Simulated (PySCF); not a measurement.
Choosing a molecule for a target property.

Each SMILES stands for a single optimised conformer of the isolated species, non-relativistic unless stated. Electronic properties by PySCF.

The conformers computed, where there is a choice (atom-mapped SMILES and torsion angles):
- `[CH3:1][CH:2]([CH3:3])[P:4]([CH2:5][PH2:6])[CH:7]1[CH2:8][CH2:9]1`: C1–C2–P4–C5 175°, C2–P4–C5–P6 -39°, C2–P4–C7–C8 -107°, H–P6–C5–P4 -82°, H–P6–C5–P4 -173°
- `[CH3:1][CH:2]([CH3:3])[C:4]1=[C:5]([Cl:6])[C:7](=[O:8])[O:9][C:10]1=[O:11]`: C1–C2–C4–C5 119°
- `[F:1][CH:2]([F:3])[CH2:4][SH:5]`: F1–C2–C4–S5 61°, H–S5–C4–C2 -53°

(1) Wanted: smallest rotational constant above 1 GHz (GFN2-xTB) and HOMO energy below -7.3 eV (PBE0/pcSseg-1), at GFN2-xTB geometries. Which candidate meets both?
A. `C1=CC=NC=C1`
B. `O=C1C(C(C)C)=C(Cl)C(O1)=O`
C. `FC(F)CS`
D. `CC(C)P(C1CC1)CP`

(2) Wanted: dipole moment above 1.6 D (PBE0/pcSseg-1) and HOMO–LUMO gap above 7.5 eV (PBE0/pcSseg-1), at GFN2-xTB geometries. Which candidate meets both?
A. `C1=CC=NC=C1`
B. `O=C1C(C(C)C)=C(Cl)C(O1)=O`
C. `CC(C)P(C1CC1)CP`
D. `FC(F)CS`

Answers

(1) A. Computed values:
```csv
species,smallest rotational constant,HOMO energy
O=C1C(C(C)C)=C(Cl)C(O1)=O,0.575 GHz,-8.54 eV
CC(C)P(C1CC1)CP,0.657 GHz,-6.55 eV
FC(F)CS,2.339 GHz,-7.14 eV
C1=CC=NC=C1,3.009 GHz,-7.37 eV
```

(2) D. Computed values:
```
                  species  dipole moment  HOMO–LUMO gap
          CC(C)P(C1CC1)CP         0.89 D        7.14 eV
              C1=CC=NC=C1         2.23 D        6.61 eV
                  FC(F)CS         2.47 D        7.82 eV
O=C1C(C(C)C)=C(Cl)C(O1)=O         4.26 D        5.34 eV
```

Cost: 4 timed runs behind this (PBE0/pcSseg-1 NMR shielding; inputs of 9 to 25 atoms) took 7.9 s to 2.7 min of wall time each, on one thread (processor not recorded).
